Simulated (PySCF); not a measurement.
# NH3: NMR shifts at several levels of theory

How much do the NMR shifts of NH3 (`N`) depend on the level of theory, and what does each level cost?

Programs: PySCF 2.14.0, with density-fitted response routines of our own. Each step states its level of theory. These are calculated values for one molecule in the gas phase, unless marked as measured. Atoms count from 0, in the outputs and in this text.

## (1) The molecule as given

4 atoms, charge 0, multiplicity 1; geometry from: GFN2-xTB.

Bonds of the start (Å): N0–H1 1.01, N0–H2 1.01, N0–H3 1.01.

## (2) Shielding tensors: mPW1PW91/pcJ-1

What the job is given:

```
{"job": {"kind": "nmr", "xc": "mPW1PW91", "basis": "pcJ-1", "pop": false}, "charge": 0, "multiplicity": 1}
N      0.005567     0.002694     0.269341
H      0.924501    -0.196064    -0.106804
H     -0.630350    -0.700539    -0.086466
H     -0.289484     0.898682    -0.098925
```

Level: GIAO mPW1PW91/pcJ-1 NMR shielding, non-relativistic, gas phase.

Launch:

```
$ OMP_NUM_THREADS=1 python probes_run.py task.json out
```

This one command runs all jobs of the session in turn.

Output:

```text
coarse grid: 2928 points
cycle   1  E = -56.5111109809  dE = -9.109e-02  |g| = 3.812e-01  |ddm| = 1.176e+00
cycle   2  E = -56.4966995764  dE =  1.441e-02  |g| = 4.737e-01  |ddm| = 4.819e-01
cycle   3  E = -56.5420826576  dE = -4.538e-02  |g| = 1.868e-02  |ddm| = 2.586e-01
cycle   4  E = -56.5421373126  dE = -5.466e-05  |g| = 3.192e-03  |ddm| = 1.225e-02
cycle   5  E = -56.5421390668  dE = -1.754e-06  |g| = 1.635e-04  |ddm| = 1.860e-03
final grid: 27112 points
cycle   6  E = -56.5448014163  dE = -1.168e-05  |g| = 4.361e-03  |ddm| = 6.198e-03
cycle   7  E = -56.5447990950  dE =  2.321e-06  |g| = 5.677e-03  |ddm| = 5.166e-03
cycle   8  E = -56.5448053024  dE = -6.207e-06  |g| = 9.076e-05  |ddm| = 2.824e-03
cycle   9  E = -56.5448053042  dE = -1.802e-09  |g| = 1.222e-05  |ddm| = 6.336e-05
cycle  10  E = -56.5448053042  dE = -5.170e-11  |g| = 3.231e-06  |ddm| = 2.054e-05
converged SCF energy = -56.5448053042

GIAO shielding tensors (ppm)
atom      isotropic    diamagn.    paramagn.     s11        s22        s33       span
  0 N      267.511     316.956     -49.446    228.039    287.236    287.257     59.217
  1 H       31.909      30.686       1.224     26.075     26.861     42.792     16.717
  2 H       31.906      30.686       1.220     26.073     26.857     42.788     16.715
  3 H       31.907      30.685       1.222     26.074     26.858     42.789     16.715
```

It took 0.6 s on 1 thread, shared host.

The references, computed at this level on geometries of the same kind, shield at (ppm): 1H TMS 31.87, 15N NH3 267.5. Their shielding less the atom's gives the shift. The references are single molecules in the gas phase, so shifts against H2O, NH3, PH3, H3PO4 or CFCl3 are not on the usual liquid scales and can be off by tens of ppm. This molecule is itself the reference for 15N, where its shift is zero by definition. Atoms listed in one row are averaged.

```tsv
atoms	environment	σ (ppm)	δ (ppm)
H1, H2, H3	hydrogen on a nitrogen	31.91	-0.04
N0	nitrogen bonded to 3 H	267.5	0.0
```

## (3) NMR shieldings: WP04/pcJ-1

What the job is given:

```
{"job": {"kind": "nmr", "xc": "WP04", "basis": "pcJ-1", "pop": false}, "charge": 0, "multiplicity": 1}
N      0.005567     0.002694     0.269341
H      0.924501    -0.196064    -0.106804
H     -0.630350    -0.700539    -0.086466
H     -0.289484     0.898682    -0.098925
```

Method: GIAO WP04/pcJ-1 NMR shielding, non-relativistic, gas phase.

Output:

```text
coarse grid: 2928 points
cycle   1  E = -57.8449278646  dE = -5.388e-02  |g| = 6.112e-01  |ddm| = 1.185e+00
cycle   2  E = -57.7676603956  dE =  7.727e-02  |g| = 8.513e-01  |ddm| = 7.951e-01
cycle   3  E = -57.9201121355  dE = -1.525e-01  |g| = 2.154e-02  |ddm| = 4.838e-01
cycle   4  E = -57.9202025353  dE = -9.040e-05  |g| = 3.883e-03  |ddm| = 1.539e-02
cycle   5  E = -57.9202048839  dE = -2.349e-06  |g| = 3.760e-04  |ddm| = 2.715e-03
final grid: 27112 points
cycle   6  E = -57.9243098080  dE = -1.911e-05  |g| = 6.003e-03  |ddm| = 6.936e-03
cycle   7  E = -57.9243021043  dE =  7.704e-06  |g| = 8.797e-03  |ddm| = 7.411e-03
cycle   8  E = -57.9243169799  dE = -1.488e-05  |g| = 1.071e-04  |ddm| = 4.316e-03
cycle   9  E = -57.9243169817  dE = -1.860e-09  |g| = 1.613e-05  |ddm| = 5.466e-05
cycle  10  E = -57.9243169818  dE = -4.509e-11  |g| = 3.421e-06  |ddm| = 1.492e-05
converged SCF energy = -57.9243169818

GIAO shielding tensors (ppm)
atom      isotropic    diamagn.    paramagn.     s11        s22        s33       span
  0 N      252.408     319.591     -67.183    215.520    270.842    270.863     55.343
  1 H       31.984      30.882       1.103     26.385     27.541     42.028     15.643
  2 H       31.981      30.882       1.099     26.383     27.537     42.023     15.640
  3 H       31.982      30.881       1.101     26.384     27.538     42.024     15.641
```

Wall time 0.6 s (1 thread, shared host).

In short: δ N0 0.0, H1 0.19 ppm (means over like atoms).

## (4) Nuclear shieldings: B97-2/pcJ-1

What the job is given:

```
{"job": {"kind": "nmr", "xc": "B97-2", "basis": "pcJ-1", "pop": false}, "charge": 0, "multiplicity": 1}
N      0.005567     0.002694     0.269341
H      0.924501    -0.196064    -0.106804
H     -0.630350    -0.700539    -0.086466
H     -0.289484     0.898682    -0.098925
```

Method: GIAO B97-2/pcJ-1 NMR shielding, non-relativistic, gas phase.

Output:

```text
coarse grid: 2928 points
cycle   1  E = -56.5074025979  dE = -8.849e-02  |g| = 3.850e-01  |ddm| = 1.177e+00
cycle   2  E = -56.4898031819  dE =  1.760e-02  |g| = 4.920e-01  |ddm| = 5.002e-01
cycle   3  E = -56.5392886774  dE = -4.949e-02  |g| = 1.841e-02  |ddm| = 2.722e-01
cycle   4  E = -56.5393418677  dE = -5.319e-05  |g| = 3.433e-03  |ddm| = 1.259e-02
cycle   5  E = -56.5393438817  dE = -2.014e-06  |g| = 1.852e-04  |ddm| = 1.990e-03
final grid: 27112 points
cycle   6  E = -56.5400199426  dE = -1.946e-05  |g| = 1.284e-03  |ddm| = 6.218e-03
cycle   7  E = -56.5400199604  dE = -1.774e-08  |g| = 1.032e-03  |ddm| = 1.095e-03
cycle   8  E = -56.5400201490  dE = -1.886e-07  |g| = 3.381e-04  |ddm| = 6.954e-04
cycle   9  E = -56.5400201708  dE = -2.178e-08  |g| = 1.703e-05  |ddm| = 1.830e-04
cycle  10  E = -56.5400201709  dE = -6.574e-11  |g| = 3.713e-06  |ddm| = 2.057e-05
converged SCF energy = -56.5400201709

GIAO shielding tensors (ppm)
atom      isotropic    diamagn.    paramagn.     s11        s22        s33       span
  0 N      266.425     316.871     -50.446    227.421    285.916    285.937     58.516
  1 H       31.972      30.746       1.226     26.173     26.999     42.744     16.571
  2 H       31.969      30.746       1.223     26.171     26.996     42.739     16.568
  3 H       31.970      30.745       1.225     26.172     26.996     42.741     16.569
```

It took 0.5 s on 1 thread, shared host.

This run: δ N0 0.0, H1 -0.04 ppm (means over like atoms).

## (5) Nuclear shieldings: BHandHLYP/pcJ-1

What the job is given:

```
{"job": {"kind": "nmr", "xc": "BHandHLYP", "basis": "pcJ-1", "pop": false}, "charge": 0, "multiplicity": 1}
N      0.005567     0.002694     0.269341
H      0.924501    -0.196064    -0.106804
H     -0.630350    -0.700539    -0.086466
H     -0.289484     0.898682    -0.098925
```

Level: GIAO BHandHLYP/pcJ-1 NMR shielding, non-relativistic, gas phase.

Output:

```text
coarse grid: 2928 points
cycle   1  E = -56.4980726481  dE = -1.155e-01  |g| = 3.141e-01  |ddm| = 1.175e+00
cycle   2  E = -56.5034692177  dE = -5.397e-03  |g| = 2.848e-01  |ddm| = 3.309e-01
cycle   3  E = -56.5191437738  dE = -1.567e-02  |g| = 1.931e-02  |ddm| = 1.517e-01
cycle   4  E = -56.5192115420  dE = -6.777e-05  |g| = 2.866e-03  |ddm| = 1.123e-02
cycle   5  E = -56.5192136237  dE = -2.082e-06  |g| = 2.866e-04  |ddm| = 2.499e-03
final grid: 27112 points
cycle   6  E = -56.5219516051  dE = -5.787e-06  |g| = 2.271e-03  |ddm| = 3.425e-03
cycle   7  E = -56.5219516854  dE = -8.032e-08  |g| = 2.276e-03  |ddm| = 2.353e-03
cycle   8  E = -56.5219526650  dE = -9.796e-07  |g| = 5.114e-05  |ddm| = 1.109e-03
cycle   9  E = -56.5219526664  dE = -1.458e-09  |g| = 9.869e-06  |ddm| = 7.106e-05
cycle  10  E = -56.5219526665  dE = -6.624e-11  |g| = 1.996e-06  |ddm| = 1.941e-05
converged SCF energy = -56.5219526665

GIAO shielding tensors (ppm)
atom      isotropic    diamagn.    paramagn.     s11        s22        s33       span
  0 N      268.243     316.705     -48.462    229.585    287.561    287.583     57.999
  1 H       31.829      30.652       1.178     25.919     26.700     42.869     16.949
  2 H       31.826      30.652       1.174     25.917     26.697     42.864     16.947
  3 H       31.827      30.651       1.176     25.918     26.697     42.865     16.947
```

Wall time 0.5 s (1 thread, shared host).

In short: δ N0 0.0, H1 0.18 ppm (means over like atoms).

## (6) Nuclear shieldings: CAM-B3LYP/pcJ-1

What the job is given:

```
{"job": {"kind": "nmr", "xc": "CAM-B3LYP", "basis": "pcJ-1", "pop": false}, "charge": 0, "multiplicity": 1}
N      0.005567     0.002694     0.269341
H      0.924501    -0.196064    -0.106804
H     -0.630350    -0.700539    -0.086466
H     -0.289484     0.898682    -0.098925
```

Method: GIAO CAM-B3LYP/pcJ-1 NMR shielding, non-relativistic, gas phase.

Output:

```text
coarse grid: 2928 points
cycle   1  E = -56.5010675110  dE = -1.109e-01  |g| = 3.527e-01  |ddm| = 1.177e+00
cycle   2  E = -56.5028966358  dE = -1.829e-03  |g| = 3.599e-01  |ddm| = 3.837e-01
cycle   3  E = -56.5274502731  dE = -2.455e-02  |g| = 2.049e-02  |ddm| = 1.811e-01
cycle   4  E = -56.5275142040  dE = -6.393e-05  |g| = 3.429e-03  |ddm| = 1.099e-02
cycle   5  E = -56.5275167863  dE = -2.582e-06  |g| = 2.981e-04  |ddm| = 2.289e-03
final grid: 27112 points
cycle   6  E = -56.5322521421  dE = -1.110e-05  |g| = 3.036e-03  |ddm| = 4.036e-03
cycle   7  E = -56.5322519236  dE =  2.185e-07  |g| = 3.315e-03  |ddm| = 3.118e-03
cycle   8  E = -56.5322539523  dE = -2.029e-06  |g| = 5.283e-05  |ddm| = 1.557e-03
cycle   9  E = -56.5322539533  dE = -1.003e-09  |g| = 1.055e-05  |ddm| = 6.237e-05
cycle  10  E = -56.5322539533  dE = -5.635e-11  |g| = 1.838e-06  |ddm| = 1.622e-05
converged SCF energy = -56.5322539533

GIAO shielding tensors (ppm)
atom      isotropic    diamagn.    paramagn.     s11        s22        s33       span
  0 N      270.473     316.398     -45.925    229.516    290.940    290.963     61.447
  1 H       31.880      30.605       1.275     26.001     26.753     42.886     16.886
  2 H       31.877      30.605       1.272     25.999     26.750     42.881     16.883
  3 H       31.878      30.604       1.274     25.999     26.751     42.883     16.883
```

It took 0.7 s on 1 thread, shared host.

In short: δ N0 0.0, H1 0.03 ppm (means over like atoms).

## (7) Shielding tensors: wB97X-D/pcJ-1

What the job is given:

```
{"job": {"kind": "nmr", "xc": "wB97X-D", "basis": "pcJ-1", "pop": false}, "charge": 0, "multiplicity": 1}
N      0.005567     0.002694     0.269341
H      0.924501    -0.196064    -0.106804
H     -0.630350    -0.700539    -0.086466
H     -0.289484     0.898682    -0.098925
```

Level: GIAO wB97X-D/pcJ-1 NMR shielding, non-relativistic, gas phase.

Output:

```text
coarse grid: 2928 points
cycle   1  E = -56.5134794851  dE = -1.238e-01  |g| = 3.378e-01  |ddm| = 1.181e+00
cycle   2  E = -56.5213485396  dE = -7.869e-03  |g| = 3.059e-01  |ddm| = 3.486e-01
cycle   3  E = -56.5386900937  dE = -1.734e-02  |g| = 2.041e-02  |ddm| = 1.494e-01
cycle   4  E = -56.5387583031  dE = -6.821e-05  |g| = 3.849e-03  |ddm| = 1.043e-02
cycle   5  E = -56.5387627289  dE = -4.426e-06  |g| = 4.226e-04  |ddm| = 3.708e-03
final grid: 27112 points
cycle   6  E = -56.5425366497  dE = -5.170e-05  |g| = 4.307e-03  |ddm| = 1.348e-02
cycle   7  E = -56.5425375428  dE = -8.931e-07  |g| = 4.220e-03  |ddm| = 4.337e-03
cycle   8  E = -56.5425407645  dE = -3.222e-06  |g| = 1.970e-04  |ddm| = 1.924e-03
cycle   9  E = -56.5425407976  dE = -3.309e-08  |g| = 5.329e-05  |ddm| = 4.540e-04
cycle  10  E = -56.5425408018  dE = -4.249e-09  |g| = 1.710e-05  |ddm| = 2.182e-04
cycle  11  E = -56.5425408022  dE = -3.176e-10  |g| = 2.170e-06  |ddm| = 7.200e-05
converged SCF energy = -56.5425408022

GIAO shielding tensors (ppm)
atom      isotropic    diamagn.    paramagn.     s11        s22        s33       span
  0 N      267.242     317.316     -50.074    228.376    286.667    286.681     58.305
  1 H       31.914      30.741       1.174     26.073     26.906     42.765     16.692
  2 H       31.912      30.741       1.171     26.071     26.903     42.761     16.690
  3 H       31.912      30.740       1.172     26.072     26.903     42.762     16.690
```

Wall time 0.7 s (1 thread, shared host).

Key values: δ N0 0.0, H1 0.03 ppm (means over like atoms).

(Continued in part 2 of 2.)
